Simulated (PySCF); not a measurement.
**Telling isomers of C₃H₅F apart by NMR**

One computed conformer, relativity neglected, isolated molecule, averaged over atoms made equivalent by symmetry, fast rotation or ring inversion. Couplings computed with B3LYP/pcJ-1; structure optimised with GFN2-xTB; σ from GIAO-PBE0/pcSseg-1; PySCF 2.14.0 with density-fitted response routines.

References, each an isolated molecule treated in the same way: TMS for 1H, 13C. Multiplet labels drop J under 1 Hz and among equivalent protons, and merge close values. Unscaled 3J(H,H) run several per cent high. One-bond C–F couplings are unscaled and too large by tens of Hz. Shifts are as computed. Against solution values, carbons near 30 ppm lie about +3 ppm off and those near 130 ppm about +5 ppm. Of 1211 compounds with measured shifts, 218 miss one by over three times the rms of a fit or turn the order of signals round; such compounds aren't used in these exercises.

(1) Tabulate the signals of `C=C(C)F`, `C/C=C/F`, `FC1CC1` and their relative energies.

(2) What is the quickest way to tell C=C(C)F from FC1CC1?

(3) What is the quickest way to tell C/C=C/F from FC1CC1?

(4) What is the quickest way to tell C=C(C)F from C/C=C/F?

Results:

(1) 
| SMILES | carbon types | δC | δH | E rel. (kcal/mol) |
| --- | --- | --- | --- | --- |
| C=C(C)F | 1×C 1×CH2 1×CH3 | 175.0, 95.5, 21.0 | 4.75 (dd, 1H), 4.41 (ddq, 1H), 2.00 (dd, 3H) | 0.0 |
| C/C=C/F | 2×CH 1×CH3 | 158.8, 113.3, 13.6 | 6.83 (ddq, 1H), 5.62 (ddq, 1H), 1.70 (ddd, 3H) | 4.2 |
| FC1CC1 | 1×CH 2×CH2 | 71.1, 6.8 | 4.59 (dtt, 1H), 0.90 (m, 2H), 0.46 (m, 2H) | 10.5 |

Energies are electronic energies at PBE0/pcSseg-1 on these geometries, without zero-point or thermal terms, each for the one conformer computed, which needn't be the lowest.

(2) Count the carbon signals: 3 against 2. The first has a fully substituted alkene carbon (C) at 175.0 ppm, the second a three-membered-ring carbon (CH) at 71.1 ppm.

(3) Count the carbon signals: 3 against 2. The first has an alkene CH at 158.8 ppm, the second a three-membered-ring carbon (CH2) at 6.8 ppm. Their most deshielded carbons lie at 158.8 and 71.1 ppm. In the proton spectra the most deshielded non-exchanging signals are 6.83 (ddq, J = 87.8, 11.9, 2.3 Hz, 1H) and 4.59 (dtt, J = 70.1, 6.8, 2.6 Hz, 1H).

(4) Both give the same number of carbon signals, but DEPT or the intensities differ. The first has a fully substituted alkene carbon (C) at 175.0 ppm, the second an alkene CH at 158.8 ppm. In the proton spectra the most deshielded non-exchanging signals are 4.75 (dd, J = 16.2, 3.7 Hz, 1H) and 6.83 (ddq, J = 87.8, 11.9, 2.3 Hz, 1H).

Wall time of the runs with 9 atoms in the input: PBE0/pcSseg-1 NMR shielding (3 runs), 4.9 to 7.9 s each; B3LYP/pcJ-1 indirect spin-spin coupling (3 runs), 16 to 20 s each. They ran on one thread (processor not recorded). The times give a sense of scale, and aren't a controlled comparison.
